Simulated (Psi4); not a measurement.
# TPSS/6-31G(d) (spherical functions) run of C4H8 (1-butene)

What is the vertical singlet–triplet gap of C4H8 (1-butene) at TPSS/6-31G* (spherical functions)? 

The calculation is run with Psi4 1.11.

## 1. Starting point

C4H8 has 12 atoms, charge 0, and is taken as a singlet. SMILES: `C=CCC`. Geometry: relaxed at PBE0-D4/def2-TZVP. This is one conformer, not always the lowest.

Bond lengths: C1–C2 1.325 Å, C2–C3 1.492 Å, C3–C4 1.525 Å, C1–H5 1.086 Å, C1–H6 1.084 Å, C2–H7 1.090 Å, C3–H8 1.094 Å, C3–H9 1.097 Å, C4–H10 1.093 Å, C4–H11 1.092 Å, C4–H12 1.092 Å. Some angles: C1–C2–C3 125.3°, C2–C3–C4 112.5°, C1–C2–H7 118.9°, C3–C2–H7 115.8°, C2–C1–H5 121.3°, C2–C1–H6 121.7°, C2–C3–H8 109.5°, C2–C3–H9 109.0°, C4–C3–H8 110.2°, C4–C3–H9 108.9°.

## 2. Energy and gradient at TPSS/6-31G(d) (spherical functions)

input.dat reads:

```
memory 1600 mb

molecule mol {
  0 1
  C     -0.102800     1.905000     0.560800
  C      0.327700     0.889700    -0.174300
  C     -0.446000    -0.352500    -0.465500
  C      0.258200    -1.608200     0.036200
  H     -1.092900     1.899200     1.007100
  H      0.512900     2.778300     0.742300
  H      1.330000     0.935100    -0.599700
  H     -1.442300    -0.274800    -0.019600
  H     -0.593000    -0.436900    -1.549400
  H      1.253200    -1.704600    -0.406500
  H      0.380200    -1.579000     1.121300
  H     -0.308300    -2.506700    -0.218800
  symmetry c1
  no_reorient
  no_com
}

set globals {
  basis                6-31G*
  puream               true
  e_convergence        1e-09
  d_convergence        1e-08
  scf_type             pk
  dft_radial_points    99
  dft_spherical_points 590
}

gradient("tpss")
print_variables()
```

On the command line:

```bash
$ psi4 -n 1 input.dat output.dat
```

output.dat:

```text
[...]
  Running in c1 symmetry.
[...]
  Nuclear repulsion =  117.580101092831953
[...]
  Multiplicity = 1
[...]
  Nalpha       = 16
  Nbeta        = 16
[...]
    Number of basis functions: 72
[...]
   @RKS iter   1:  -156.82301105551176   -2.32501e-01   1.19144e-02 DIIS/ADIIS
[...]
   @RKS iter  12:  -157.24247770548973   -9.94760e-13   2.56407e-09 DIIS
[...]
    Orbital Energies [Eh]
    ---------------------
    Doubly Occupied:
       1A     -9.990141     2A     -9.987370     3A     -9.981474
       4A     -9.977469     5A     -0.736911     6A     -0.667316
       7A     -0.572761     8A     -0.502383     9A     -0.422740
      10A     -0.394224    11A     -0.378884    12A     -0.336610
      13A     -0.329579    14A     -0.301098    15A     -0.291411
      16A     -0.217978
[...]
  @RKS Final Energy:  -157.24247770548973
   => Energetics <=
    Nuclear Repulsion Energy =            117.5801010928319528
    One-Electron Energy =                -442.4686900866814199
    Two-Electron Energy =                 192.4008675091203031
    DFT Exchange-Correlation Energy =     -24.7547562207605907
    Empirical Dispersion Energy =           0.0000000000000000
    VV10 Nonlocal Energy =                  0.0000000000000000
    Total Energy =                       -157.2424777054897334
[...]
 Multipole Moments:
 ------------------------------------------------------------------------------------
     Multipole            Electronic (a.u.)      Nuclear  (a.u.)        Total (a.u.)
 ------------------------------------------------------------------------------------
 L = 1.  Multiply by 2.5417464519 to convert [e a0] to [Debye]
 Dipole X            :         -0.4944075            0.4958641            0.0014567
 Dipole Y            :         -7.8982664            7.7754671           -0.1227993
 Dipole Z            :          0.2806598           -0.3403397           -0.0596799
 Magnitude           :                                                    0.1365411
[...]
  -Total Gradient:
     Atom            X                  Y                   Z
    ------   -----------------  -----------------  -----------------
       1        0.004220417071    -0.010413826676    -0.007539929052
       2       -0.007654963612     0.005289364298     0.006573305815
       3        0.004835570793    -0.000659136565     0.003077799096
       4       -0.002249615593     0.005057484682    -0.001861615433
       5        0.003163044133    -0.000930625822    -0.001898475674
       6       -0.001464320651    -0.003654035468    -0.001261442977
       7       -0.003253631877     0.000138468524     0.001639892869
       8        0.003712573309     0.000136119065    -0.001505908673
       9        0.000808229574     0.000935274891     0.004185954957
      10       -0.003812357607     0.000499133819     0.001680534856
      11       -0.000467711007    -0.000016232098    -0.004049155290
      12        0.002162497248     0.003618372823     0.000957787125
[...]
```

Wall time 43 s (1 thread of Intel Xeon 6975P-C (Granite Rapids), shared host); peak memory 1 GiB.

## 3. The triplet: the energy at UTPSS/6-31G(d) (spherical functions)

c4h8.xyz reads:

```xyz
12
C4H8
C     -0.102800     1.905000     0.560800
C      0.327700     0.889700    -0.174300
C     -0.446000    -0.352500    -0.465500
C      0.258200    -1.608200     0.036200
H     -1.092900     1.899200     1.007100
H      0.512900     2.778300     0.742300
H      1.330000     0.935100    -0.599700
H     -1.442300    -0.274800    -0.019600
H     -0.593000    -0.436900    -1.549400
H      1.253200    -1.704600    -0.406500
H      0.380200    -1.579000     1.121300
H     -0.308300    -2.506700    -0.218800
```

c4h8_ase.py reads:

```python
import numpy as np
from ase.calculators.psi4 import Psi4
from ase.io import read

a = read('c4h8.xyz')
calc = Psi4(atoms=a, method='tpss', basis='6-31G*', memory='1600MB', num_threads=1, charge=0, multiplicity=3, label='calc', reference='uks')
calc.psi4.set_options({'puream': True, 'e_convergence': 1e-09, 'd_convergence': 1e-08, 'scf_type': 'pk', 'dft_radial_points': 99, 'dft_spherical_points': 590, 'maxiter': 200})
a.calc = calc

print(f'energy: {a.get_potential_energy():.6f} eV')
```

On the command line:

```bash
$ python c4h8_ase.py
```

calc.dat:

```text
[...]
  Running in c1 symmetry.
[...]
  Nuclear repulsion =  117.580101092831953
[...]
  Multiplicity = 3
[...]
  Nalpha       = 17
  Nbeta        = 15
[...]
    Number of basis functions: 72
[...]
   @UKS iter   1:  -156.66267583957855   -7.21657e-02   1.17931e-02 DIIS/ADIIS
[...]
   @UKS iter  14:  -157.07791318469685   -1.53477e-12   6.03200e-09 DIIS
[...]
   @S^2 Observed:                2.008434923E+00
[...]
    Orbital Energies [Eh]
    ---------------------
    Alpha Occupied:
       1A     -9.990236     2A     -9.985465     3A     -9.981223
       4A     -9.980434     5A     -0.753288     6A     -0.682732
       7A     -0.576444     8A     -0.509284     9A     -0.429699
      10A     -0.398311    11A     -0.385479    12A     -0.341580
      13A     -0.334877    14A     -0.303528    15A     -0.291317
      16A     -0.271126    17A     -0.054843
    Alpha Virtual:
      18A      0.095705    19A      0.109689    20A      0.119008
      21A      0.143931    22A      0.161750    23A      0.166179
      24A      0.170299    25A      0.181298    26A      0.215089
[...]
  @UKS Final Energy:  -157.07791318469685
   => Energetics <=
    Nuclear Repulsion Energy =            117.5801010928319528
    One-Electron Energy =                -442.2185519939541223
    Two-Electron Energy =                 192.3827276992722943
    DFT Exchange-Correlation Energy =     -24.8221899828470036
    Empirical Dispersion Energy =           0.0000000000000000
    VV10 Nonlocal Energy =                  0.0000000000000000
    Total Energy =                       -157.0779131846968539
[...]
 Multipole Moments:
 ------------------------------------------------------------------------------------
     Multipole            Electronic (a.u.)      Nuclear  (a.u.)        Total (a.u.)
 ------------------------------------------------------------------------------------
 L = 1.  Multiply by 2.5417464519 to convert [e a0] to [Debye]
 Dipole X            :          0.0236220           -0.0276111           -0.0039891
 Dipole Y            :          1.9840860           -2.0526920           -0.0686061
 Dipole Z            :         -0.1675055            0.1302698           -0.0372358
 Magnitude           :                                                    0.0781614
[...]
```

Standard output:

```text
energy: -4274.307732 eV
```

Run time: 66 s. Hardware: 1 thread of Intel Xeon 6975P-C (Granite Rapids), shared host; peak memory 1.1 GiB.

## 4. What came out

Level: TPSS/6-31G* (spherical functions).

```
                                        quantity          value
                           singlet: total energy  -157.24248 Eh
                          singlet: dipole moment         0.35 D
                            singlet: HOMO energy       -5.93 eV
                            singlet: LUMO energy        0.08 eV
                          singlet: HOMO–LUMO gap        6.02 eV
               singlet: largest force on an atom     0.696 eV/Å
                           triplet: total energy  -157.07791 Eh
                          triplet: dipole moment         0.20 D
     triplet: HOMO energy (highest over α and β)       -1.49 eV
                                   triplet: ⟨S²⟩          2.008
vertical energy of the triplet above the singlet       4.478 eV
```

What this shows: At this shape the triplet lies 4.48 eV (103 kcal/mol) above the singlet. The largest force (singlet) is 0.70 eV/Å: the shape isn't a stationary point for this species at this level.
